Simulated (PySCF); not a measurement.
Isoxazole, C₃H₃NO.
Bonds: C1–C2 (aromatic), C2–N3 (aromatic), N3–O4 (aromatic), O4–C5 (aromatic), C1–C5 (aromatic). Hydrogens: H6 on C1; H7 on C2; H8 on C5.

The closed-shell ground state was solved at several levels (PySCF, density fitting, gas phase, non-relativistic). Geometry: GFN2-xTB; no solvent, vibrations or thermal averaging.

```json
{"level": "PBE0/pcSseg-1", "basis functions": "100", "total energy (Eh)": "-245.7306", "HOMO (eV)": "-7.89", "LUMO (eV)": "-0.46", "gap (eV)": "7.43", "dipole (D)": "2.98"}
{"level": "B3LYP/pcJ-1", "basis functions": "165", "total energy (Eh)": "-246.0398", "HOMO (eV)": "-7.64", "LUMO (eV)": "-0.69", "gap (eV)": "6.95", "dipole (D)": "2.99"}
```

(1) What might CAM-B3LYP/def2-SVPD (127 basis functions) give for the same quantities?

(2) Over all these levels, which gives the widest orbital gap and which the narrowest?

(3) How far do the dipole and the HOMO energy spread over the levels?

Results:

(1) Total energy -245.7523 Eh, HOMO -9.24 eV, LUMO 0.56 eV, gap 9.80 eV, dipole 3.06 D.

(2) CAM-B3LYP/def2-SVPD (range-separated hybrid) has the widest, 9.80 eV, and B3LYP/pcJ-1 (global hybrid, 20 % exact exchange) the narrowest, 6.95 eV. Functional and basis both differ between the two, so the spread mixes both effects.

(3) The dipole runs from 2.98 to 3.06 D (mean 3.01 D) and the HOMO from -9.24 to -7.64 eV.

Wall time of the runs with 8 atoms in the input: PBE0/pcSseg-1 NMR shielding, 5.2 s; TDDFT CAM-B3LYP/def2-SVPD, 10 s; B3LYP/pcJ-1 indirect spin-spin coupling, 16 s. They ran on one thread (processor not recorded). This isn't a like-for-like benchmark.
